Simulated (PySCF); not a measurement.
Spectrum to structure. Level of theory: PySCF 2.14.0, density-fitted response routines, TDDFT wB97X-D/def2-SVPD, vertical, gas phase, core orbitals frozen in the response. Geometries: GFN2-xTB, one conformer each.

```json
{"state": "S1", "ν̃ (cm⁻¹)": "53100", "f": "0.017", "main configurations (H = HOMO, L = LUMO)": "H→L (73%), H→L+1 (12%)"}
{"state": "S2", "ν̃ (cm⁻¹)": "54450", "f": "0.0001", "main configurations (H = HOMO, L = LUMO)": "H-1→L+3 (38%), H-2→L+2 (26%), H→L+2 (18%)"}
{"state": "S3", "ν̃ (cm⁻¹)": "56340", "f": "0.0008", "main configurations (H = HOMO, L = LUMO)": "H-1→L+3 (35%), H-2→L+2 (26%), H→L+2 (22%)"}
{"state": "S4", "ν̃ (cm⁻¹)": "56490", "f": "0.012", "main configurations (H = HOMO, L = LUMO)": "H-1→L+2 (41%), H→L+3 (24%), H-2→L+3 (20%)"}
{"state": "S5", "ν̃ (cm⁻¹)": "61580", "f": "0.062", "main configurations (H = HOMO, L = LUMO)": "H→L+1 (41%), H-2→L (20%), H→L (15%)"}
{"state": "S6", "ν̃ (cm⁻¹)": "62600", "f": "0.043", "main configurations (H = HOMO, L = LUMO)": "H-1→L (55%), H-1→L+1 (37%)"}
{"state": "S7", "ν̃ (cm⁻¹)": "64890", "f": "0.016", "main configurations (H = HOMO, L = LUMO)": "H→L+6 (58%), H→L+2 (23%), H-2→L+2 (12%)"}
{"state": "S8", "ν̃ (cm⁻¹)": "65310", "f": "0.028", "main configurations (H = HOMO, L = LUMO)": "H→L+4 (66%), H-2→L (8%)"}
```

Triplets computed (Tamm–Dancoff): 5.63, 6.19, 6.20 eV.

Question: Which candidate is it?
A. `C=C/C=N/N`
B. `[C-]#[N+]C(C)C`
C. `C#CCCN`

Answer: C. Its S1 lies at 6.58 eV; the nearest of the others has S1 at 5.34 eV. S1 is HOMO→LUMO (73%), HOMO→LUMO+1 (12%). Löwdin shares by element: HOMO nitrogen 51%, carbon 28% or more (atoms not listed hold the other 21%); LUMO carbon 51% (atoms not listed hold the other 49%). At the same level the other candidates give, for their lowest levels:
- `[C-]#[N+]C(C)C`: 8.11 eV (f 0.000); 8.18 eV (f 0.067); 8.26 eV (f 0.069); 8.40 eV (f 0.004); 8.40 eV (f 0.006); T1 6.06 eV; HOMO -10.52, LUMO 2.08 eV
- `C=C/C=N/N`: 5.34 eV (f 0.617); 5.62 eV (f 0.071); 6.22 eV (f 0.017); 6.94 eV (f 0.006); 7.02 eV (f 0.017); T1 3.02 eV; HOMO -7.93, LUMO 0.98 eV

The values belong to the conformer `[CH:1]#[C:2][CH2:3][CH2:4][NH2:5]`: C2–C3–C4–N5 180°, H–N5–C4–C3 -60°, H–N5–C4–C3 60°.

Cost: 3 timed runs behind this (TDDFT wB97X-D/def2-SVPD; inputs of 11 to 12 atoms) took 12 to 16 s of wall time each, on one thread of Arm Neoverse V2 (where recorded). Some hosts were shared with other jobs.
